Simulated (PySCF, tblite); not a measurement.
## A complex of methanol and 3 × ammonia

A gas-phase complex of methanol and 3 × ammonia; neutral, singlet. The structure comes from a short search (6 tight-binding starts) and was relaxed by PBE0-D3(BJ)/def2-SVPD; another way of binding may lie lower. No frequency run checks that it is a minimum.

Parts: 1 = methanol (CO), atoms 1–6; 2 = ammonia (N), atoms 7–10; 3 = ammonia (N), atoms 11–14; 4 = ammonia (N), atoms 15–18.

Coordinates in Å:
```
C1      1.033   -0.234    1.088
O2      1.228    0.220   -0.219
H3      1.984   -0.492    1.591
H4      0.507    0.509    1.716
H5      0.413   -1.141    1.055
H6      1.801    1.031   -0.190
N7      5.324    0.683   -1.115
H8      5.973    0.295   -0.436
H9      4.707   -0.081   -1.424
H10     5.881    0.970   -1.916
N11     3.150   -1.381   -1.861
H12     2.413   -0.916   -1.318
H13     2.832   -1.413   -2.826
H14     3.204   -2.344   -1.542
N15     2.974    2.352   -0.152
H16     2.758    3.087   -0.820
H17     3.129    2.804    0.744
H18     3.860    1.911   -0.444
```

| contact | kind (by geometry) | distance (Å) | angle (°) |
| --- | --- | --- | --- |
| H6···N15 | hydrogen bond | 1.767 | 174 |
| H12···O2 | hydrogen bond | 1.976 | 170 |
| H18···N7 | hydrogen bond | 2.025 | 167 |
| H9···N11 | hydrogen bond | 2.075 | 168 |

Interaction energies are complex less parts, with the parts frozen as they stand in it; counterpoise-corrected, in kcal/mol (PySCF).

(1) Give the interaction energy at each level run.

(2) What holds them together? Decompose the wB97M-D3(BJ)/def2-SVPD energy: frozen parts, their antisymmetrised product, then relaxation.

(3) Are the pair energies additive?

The parts were also relaxed and run alone, at the levels used for the complex: shieldings by PBE0/pcSseg-1; core levels by delta-SCF with SCAN, pcX-2 on the ionised atom and pcseg-1 elsewhere, spin-free X2C.

Values alone: O2–H6 bond (Å): 0.960; shielding of H6 (ppm): 32.07; shielding of N15 (ppm): 266.6; shielding of H12 (ppm): 31.64; shielding of O2 (ppm): 332.0; O2 1s core level (eV): 539.00; N11 1s core level (eV): 405.54; N15 1s core level (eV): 405.54.

(4) How do these values change when the complex forms?

Answers

(1) 
| level | interaction | superposition error removed |
| --- | --- | --- |
| wB97M-D3(BJ)/def2-SVPD | -22.17 | -3.61 |
| PBE0-D3(BJ)/def2-SVPD | -24.57 | -3.48 |

(2) electrostatic -42.3, Pauli repulsion +45.6, orbital relaxation -24.8, dispersion correction -4.3 kcal/mol, which sum to the value before the counterpoise correction; the Pauli term holds the exchange-correlation of the frozen density too. Of the attraction, 59 % is electrostatic, 35 % is orbital relaxation, 6 % is dispersion correction.

(3) The pairs sum to -17.70 kcal/mol (1–2 -1.5, 1–3 -2.5, 1–4 -6.9, 2–3 -2.9, 2–4 -2.7, 3–4 -1.3); the rest of -4.47 is a many-body strengthening.

(4) 
```json
{"property": "O2–H6 bond (Å)", "alone": "0.960", "in the complex": "0.993", "change": "+0.034"}
{"property": "shielding of H6 (ppm)", "alone": "32.07", "in the complex": "23.34", "change": "-8.72"}
{"property": "shielding of N15 (ppm)", "alone": "266.6", "in the complex": "247.2", "change": "-19.4"}
{"property": "shielding of H12 (ppm)", "alone": "31.64", "in the complex": "27.81", "change": "-3.83"}
{"property": "shielding of O2 (ppm)", "alone": "332.0", "in the complex": "327.2", "change": "-4.8"}
{"property": "O2 1s core level (eV)", "alone": "539.00", "in the complex": "537.24", "change": "-1.76"}
{"property": "N11 1s core level (eV)", "alone": "405.54", "in the complex": "404.65", "change": "-0.90"}
{"property": "N15 1s core level (eV)", "alone": "405.54", "in the complex": "404.87", "change": "-0.68"}
```

Density functionals tend to overstate the lengthening and the red shift of so strongly bound an X–H bond.

The 4 runs behind this took 4.4 min in all, one thread each of Arm Neoverse V1 on a shared host, launched as `OMP_NUM_THREADS=1 python cluster_run.py task.json out`.
